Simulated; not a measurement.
Consider the substitution at a C–C bond: `C#CCC(C)=O` + H–F → `CC(=O)F` + `C#CC`.

Calculated with an electronic-structure code (gas phase, PBE0-D4/def2-TZVP geometries, no zero-point term in ΔE). CBS: MP2 limit from def2 TZ/QZ plus the TZ coupled-cluster correction, frozen cores. This one scheme is used for every species. DFT in def2-TZVPP. B3LYP here is the variant with VWN-RPA as its local correlation; programs differ in this. HSE06 is defined as in plane-wave codes. One conformer a species, not always the lowest.

`C#CCC(C)=O`:

```xyz
12

C     1.351    0.240   -2.017
C     0.825   -0.395   -1.145
C     0.175   -1.154   -0.096
C    -0.829   -0.382    0.765
C    -0.597    1.085    0.955
O    -1.740   -0.976    1.280
H     1.820    0.799   -2.792
H    -0.346   -2.025   -0.501
H     0.931   -1.541    0.600
H    -1.285    1.474    1.702
H    -0.745    1.601    0.003
H     0.440    1.274    1.247
```

H–F:

Cartesian coordinates in Å:
```
F 0.057 0.019 0.456
H -0.057 -0.019 -0.456
```

`CC(=O)F`:

```xyz
7

C    -0.325    0.423    0.384
C     0.350   -0.630   -0.420
O     0.234   -1.802   -0.362
F     1.193   -0.074   -1.317
H    -0.976   -0.034    1.124
H     0.426    1.049    0.871
H    -0.903    1.069   -0.281
```

`C#CC`:

Cartesian coordinates in Å:
```
C 0.928 0.651 1.268
C 0.273 0.191 0.373
C -0.518 -0.363 -0.708
H 1.508 1.058 2.061
H -0.021 -0.216 -1.669
H -0.671 -1.436 -0.567
H -1.499 0.115 -0.757
```

```tsv
level	ΔE (kcal/mol)	difference from CCSD(T)/CBS
revPBE-D4	-8.0	-2.6
r2SCAN-D4	-10.6	-5.2
B3LYP-D4	-9.2	-3.8
r2SCANh-D4	-10.1	-4.7
r2SCAN0-D4	-9.4	-4.0
HSE06-D4	-8.4	-3.0
ωB97X-V	-9.7	-4.3
revPBE	-11.9	-6.5
PBE0	-9.8	-4.4
B3LYP	-11.7	-6.3
MP2/def2-TZVPP	-5.3	0.1
SCS-MP2/def2-TZVPP	-6.7	-1.3
CCSD/def2-TZVPP	-7.1	-1.7
CCSD(T)/def2-TZVPP	-6.7	-1.3
SCS-MP2/def2-QZVPP	-5.9	-0.5
CCSD/CBS(def2)	-5.7	-0.3
CCSD(T)/CBS	-5.4	0
```

Largest T1 diagnostic among the species: 0.014.

Leaving LDA and LC-ωPBE aside and taking each functional with its dispersion term where it has one, the values, not all of them listed here, spread over 3.1 kcal/mol, from B97M-V to PBE-QIDH. LDA lies +1.5 kcal/mol from PBE without D4. In def2-TZVPP, CCSD(T) changes the Hartree–Fock value by +5.3 kcal/mol (the triples alone add +0.4 kcal/mol) and MP2 changes it by +6.8 kcal/mol.

CCSD(T)/CBS has its own doubt, a few kJ/mol and more with outer-core shells, so smaller differences from it don't rank the levels.

Wall times of runs on species here (2 to 12 atoms): revPBE-D4/def2-TZVPP single point (4 runs), 0.15 to 1.1 s each; PBE0-D4/def2-TZVPP single point (4 runs), 0.15 to 1.6 s each; r2SCANh-D4/def2-TZVPP single point (4 runs), 0.45 to 2.4 s each; r2SCAN-D4/def2-TZVPP single point (4 runs), 0.5 to 2.4 s each; PBE0-D4/def2-TZVP relaxation (4 runs), 0.76 to 26 s each; PBE0-D4/def2-TZVP vibrational analysis (4 runs), 1.2 to 97 s each. They ran on 2 to 4 threads of various Arm Neoverse and Intel Xeon processors (where recorded). Some hosts were shared with other jobs. The program was a development build.
